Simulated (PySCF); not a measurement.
Rigid-rotor lines calculated for a species of formula C4H5OP (commonest isotopes; PBE0-D3(BJ)/def2-SVP geometry optimisation, gas phase in PySCF), labelled J(Ka,Kc):

```json
{"transition": "1(0,1) ← 0(0,0)", "MHz": "4323.8"}
{"transition": "2(0,2) ← 1(0,1)", "MHz": "8597.5"}
{"transition": "2(1,2) ← 1(1,1)", "MHz": "8056.0"}
{"transition": "2(1,1) ← 1(1,0)", "MHz": "9239.1"}
```

Task: Find the rotational constants.

Result: 1(0,1) ← 0(0,0) is B + C, 2(1,1) ← 1(1,0) is 3B + C and 2(1,2) ← 1(1,1) is B + 3C, so B − C is half the difference of the last two, 591.6 MHz. A enters only through 2(0,2) ← 1(0,1) = 2A + B + C − 2√((B − C)² + (A − C)(A − B)). A = 7392, B = 2457.7, C = 1866.1 MHz.

Task: What moments of inertia, asymmetry and inertial defect follow?

Result: I = 505379 MHz·u·Å² over each constant: Ia = 68.36, Ib = 205.63, Ic = 270.82 u·Å²; κ = (2B − A − C)/(A − C) = -0.786 (asymmetric top); Δ = Ic − Ia − Ib = -3.18 u·Å².

Task: Which dipole components do these lines need?

Result: μa (a-type: ΔKa even, ΔKc odd). The calculation gives |μa| = 1.86 D, |μb| = 0.03 D, |μc| = 0.00 D.

Task: Predict further lines from these constants: 1(1,0) ← 1(1,1); 4(1,3) ← 4(1,4); 4(3,2) ← 3(3,1); 4(3,1) ← 3(3,0); 4(1,4) ← 3(1,3); 4(0,4) ← 3(0,3); 4(2,3) ← 3(2,2); 3(0,3) ← 2(0,2); 3(1,2) ← 3(1,3).

Result: 
```
     transition    MHz  type  branch
1(1,0) ← 1(1,1)    592     a       Q
3(1,2) ← 3(1,3)   3547     a       Q
4(1,3) ← 4(1,4)   5897     a       Q
3(0,3) ← 2(0,2)  12773     a       R
4(1,4) ← 3(1,3)  16019     a       R
4(0,4) ← 3(0,3)  16815     a       R
4(2,3) ← 3(2,2)  17256     a       R
4(3,2) ← 3(3,1)  17388     a       R
4(3,1) ← 3(3,0)  17404     a       R
```

Task: Which structure gave them?

Result: `p1cc(oc1)C`, point group Cs. Three constants can't fix a structure by themselves; this is the one that was computed:
```
atom  x, y, z in Å
C1    -1.715   -0.179    0.081
C2    -0.244    0.017    0.051
C3     0.516    1.139    0.188
P4     2.255    0.771    0.066
C5     1.802   -0.860   -0.159
O6     0.483   -1.104   -0.144
H7    -2.222    0.781    0.233
H8    -2.074   -0.620   -0.862
H9    -2.005   -0.861    0.896
H10    0.087    2.127    0.351
H11    2.412   -1.750   -0.315
```

No frequency check. These are rigid-rotor constants of the computed structure; measured ground-state constants (B0) also hold zero-point vibration. A rigid rotor knows nothing of internal rotation, which can split or shift real lines.

Time and hardware: the PBE0-D3(BJ)/def2-SVP geometry optimisation behind this (11 atoms in its input) took 14 s of wall time on one thread of Arm Neoverse V1, with a peak memory of 0.51 GiB. The host was shared with other jobs, which can slow a run.
